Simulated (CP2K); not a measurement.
# C5H9N (tert-butyl isocyanide) at MNDOD

Aim: the energy change on altering one bond length of C5H9N (tert-butyl isocyanide) at MNDOD, from 2 runs. 

The calculation is run with CP2K 2026.2.

6 further runs of the same task are left out: 2 that didn't finish, 4 set aside as unsound or not needed.

## 1. Starting point

The species is C5H9N (15 atoms), meant as a singlet with charge 0. As SMILES, `[C-]#[N+]C(C)(C)C`. The coordinates come from a GFN2-xTB relaxation.

Bond lengths: C1–N2 1.163 Å, N2–C3 1.411 Å, C3–C4 1.532 Å, C3–C5 1.532 Å, C3–C6 1.532 Å, C4–H7 1.088 Å, C4–H8 1.087 Å, C4–H9 1.088 Å, C5–H10 1.088 Å, C5–H11 1.087 Å, C5–H12 1.088 Å, C6–H13 1.088 Å, C6–H14 1.087 Å, C6–H15 1.088 Å. Some angles: C1–N2–C3 179.8°, N2–C3–C4 108.2°, N2–C3–C5 108.2°, N2–C3–C6 108.1°, C4–C3–C5 110.7°, C4–C3–C6 110.7°, C5–C3–C6 110.7°, C3–C4–H7 110.4°, C3–C4–H8 109.9°, C3–C4–H9 110.4°.

## 2. The energy at MNDOD

Input file molecule.xyz:

```xyz
15

C      2.152810    -0.392780     1.682650
N      1.244660    -0.227070     0.975980
C      0.145560    -0.026780     0.114180
C     -0.966900    -0.995390     0.526610
C      0.604410    -0.306530    -1.319980
C     -0.317390     1.425940     0.261850
H     -0.622930    -2.024410     0.445250
H     -1.831290    -0.862740    -0.119200
H     -1.266320    -0.812890     1.556410
H      0.958750    -1.331120    -1.412010
H     -0.223090    -0.158520    -2.009140
H      1.415230     0.364290    -1.596310
H     -0.616420     1.626270     1.288650
H     -1.164650     1.612930    -0.393070
H      0.487580     2.108800    -0.001870
```

Input file gas.inp:

```
&GLOBAL
   PROJECT gas
   RUN_TYPE ENERGY
   PRINT_LEVEL MEDIUM
&END
&FORCE_EVAL
   METHOD Quickstep
   &DFT
      &QS
         METHOD MNDOD
         EPS_DEFAULT 1.0E-10
         &SE
            &COULOMB
               CUTOFF [angstrom] 50
               RC_RANGE [angstrom] 0
            &END
            &EXCHANGE
               CUTOFF [angstrom] 50
               RC_RANGE [angstrom] 0
            &END
         &END
      &END
      &POISSON
         PERIODIC NONE
         POISSON_SOLVER ANALYTIC
      &END
      &SCF
         SCF_GUESS ATOMIC
         EPS_SCF 1.0E-06
         MAX_SCF 50
         &OT
            MINIMIZER CG
            PRECONDITIONER FULL_ALL
         &END
         &OUTER_SCF
            EPS_SCF 1.0E-06
            MAX_SCF 5
         &END
      &END
      &PRINT
         &MOMENTS
            PERIODIC F
            REFERENCE COM
            MAX_MOMENT 1
         &END
         &MO_CUBES
            NLUMO 1
            NHOMO -1
            WRITE_CUBE F
         &END
         &HIRSHFELD OFF
         &END
      &END
   &END
   &SUBSYS
      &CELL
         ABC 12 12.1 11.7
         PERIODIC NONE
      &END
      &TOPOLOGY
         COORD_FILE_NAME molecule.xyz
         COORD_FILE_FORMAT XYZ
         &CENTER_COORDINATES
         &END
      &END
   &END
&END
```

Command:

```console
$ OMP_NUM_THREADS=1 cp2k.psmp -i gas.inp > gas.out 2>&1
```

Log:

```text
CP2K| version string:                                       CP2K version 2026.2
[...]
 GLOBAL| Method name                                                        CP2K
[...]
 GLOBAL| Run type                                                         ENERGY
[...]
                             - Atoms:                                         15
[...]
                             - Spherical basis functions:                     33
[...]
 Number of electrons:                                                         34
[...]
     1 OT CG       0.15E+00    0.0     0.39699866       -26.7678420354 -2.68E+01
[...]
     4 OT CG       0.34E+00    0.0     0.00000085       -35.7212641035 -1.42E-09
  *** SCF run converged in     4 steps ***
  Core-core repulsion energy [eV]:                           3015.49565214043105
  Core Hamiltonian energy [eV]:                             -1485.64723461928202
  Two-electron integral energy [eV]:                        -5003.74689376440801
  Electronic energy [eV]:                                   -3987.52068150148625
  Total energy [eV]:                                         -972.02502936105498
  Atomic reference energy [eV]:                               974.51252174315755
  Heat of formation [kcal/mol]:                                57.36294160381810
[...]
 SE_DIPOLE| Moment [Debye]          1.98562582      -0.36201327       1.55590664
 SE_DIPOLE| Derivative [a.u.]       0.00000000       0.00000000       0.00000000
 *** WARNING in qs_scf_post_se.F:140 :: Printing of MO cube files not ***
 *** implemented for Semi-Empirical method.                           ***
 ENERGY| Total FORCE_EVAL ( QS ) energy [hartree]            -35.721264103473949
[...]
```

Wall time 0.93 s (1 thread of Arm Neoverse V1, shared host).

## 3. The distorted shape at the same level

Input file molecule.xyz:

```xyz
15

C      1.940222     0.221928     1.737864
N      1.032072     0.387638     1.031194
C     -0.067028     0.587928     0.169394
C     -1.179488    -0.380682     0.581824
C      0.391822     0.308178    -1.264766
C     -0.529978     2.040648     0.317064
H     -0.835518    -1.409702     0.500464
H     -2.043878    -0.248032    -0.063986
H     -1.478908    -0.198182     1.611624
H      0.958750    -1.331120    -1.412010
H     -0.435678     0.456188    -1.953926
H      1.202642     0.978998    -1.541096
H     -0.829008     2.240978     1.343864
H     -1.377238     2.227638    -0.337856
H      0.274992     2.723508     0.053344
```

Input file calc.inp:

```
&GLOBAL
   PROJECT calc
   RUN_TYPE ENERGY
   PRINT_LEVEL MEDIUM
&END GLOBAL

&FORCE_EVAL
   METHOD QUICKSTEP
   &DFT
      &QS
         METHOD MNDOD
         EPS_DEFAULT 1.0E-10
         &SE
            &COULOMB
               CUTOFF [angstrom] 50
               RC_RANGE [angstrom] 0
            &END COULOMB
            &EXCHANGE
               CUTOFF [angstrom] 50
               RC_RANGE [angstrom] 0
            &END EXCHANGE
         &END SE
      &END QS
      &POISSON
         PERIODIC NONE
         POISSON_SOLVER ANALYTIC
      &END POISSON
      &SCF
         SCF_GUESS ATOMIC
         EPS_SCF 1.0E-06
         MAX_SCF 50
         &OT
            MINIMIZER CG
            PRECONDITIONER FULL_ALL
         &END OT
         &OUTER_SCF
            EPS_SCF 1.0E-06
            MAX_SCF 5
         &END OUTER_SCF
      &END SCF
      &PRINT
         &MOMENTS
            PERIODIC F
            REFERENCE COM
            MAX_MOMENT 1
         &END MOMENTS
         &MO_CUBES
            NLUMO 1
            NHOMO -1
            WRITE_CUBE F
         &END MO_CUBES
         &HIRSHFELD OFF
         &END HIRSHFELD
      &END PRINT
   &END DFT
   &SUBSYS
      &CELL
         ABC 12 12.1 11.7
         PERIODIC NONE
      &END CELL
      &TOPOLOGY
         COORD_FILE_NAME molecule.xyz
         COORD_FILE_FORMAT XYZ
         &CENTER_COORDINATES
         &END CENTER_COORDINATES
      &END TOPOLOGY
   &END SUBSYS
&END FORCE_EVAL
```

Command:

```console
$ OMP_NUM_THREADS=1 cp2k.psmp -i calc.inp > calc.out 2>&1
```

Log:

```text
CP2K| version string:                                       CP2K version 2026.2
[...]
 GLOBAL| Method name                                                        CP2K
[...]
 GLOBAL| Run type                                                         ENERGY
[...]
                             - Atoms:                                         15
[...]
                             - Spherical basis functions:                     33
[...]
 Number of electrons:                                                         34
[...]
     1 OT CG       0.15E+00    0.0     0.39281629       -26.8036636298 -2.68E+01
[...]
     3 OT CG       0.38E+00    0.0     0.00000069       -35.6048882931 -1.37E-09
  *** SCF run converged in     3 steps ***
  Core-core repulsion energy [eV]:                           2986.59010159892750
  Core Hamiltonian energy [eV]:                             -1479.94655190768663
  Two-electron integral energy [eV]:                        -4951.00366440722064
  Electronic energy [eV]:                                   -3955.44838411129695
  Total energy [eV]:                                         -968.85828251236944
  Atomic reference energy [eV]:                               974.51252174315755
  Heat of formation [kcal/mol]:                               130.38986456535372
[...]
 SE_DIPOLE| Moment [Debye]          2.11999444      -0.74657348       1.47191210
 SE_DIPOLE| Derivative [a.u.]       0.00000000       0.00000000       0.00000000
 *** WARNING in qs_scf_post_se.F:140 :: Printing of MO cube files not ***
 *** implemented for Semi-Empirical method.                           ***
 ENERGY| Total FORCE_EVAL ( QS ) energy [hartree]            -35.604888293063908
[...]
```

Wall time 0.93 s (1 thread of Arm Neoverse V1, shared host).

## 4. Summary of results

Level: MNDOD.

```
                                                          quantity           value
                                         first shape: total energy    -35.72126 Eh
                                        first shape: dipole moment          2.55 D
                                    first shape: heat of formation   57.4 kcal/mol
                                     distorted shape: total energy    -35.60489 Eh
                                    distorted shape: dipole moment          2.69 D
                                distorted shape: heat of formation  130.4 kcal/mol
energy change with the C5–H10 bond stretched from 1.088 to 1.741 Å        3.167 eV
```

**Reading.** One bond (distorted shape) is far stretched, which a spin-restricted single reference describes badly. With the C5–H10 bond stretched from 1.088 to 1.741 Å the energy rises by 3.17 eV (306 kJ/mol). The first shape isn't relaxed at this level, so the change isn't measured from a minimum. A restricted reference can't describe the breaking bond well at this length.
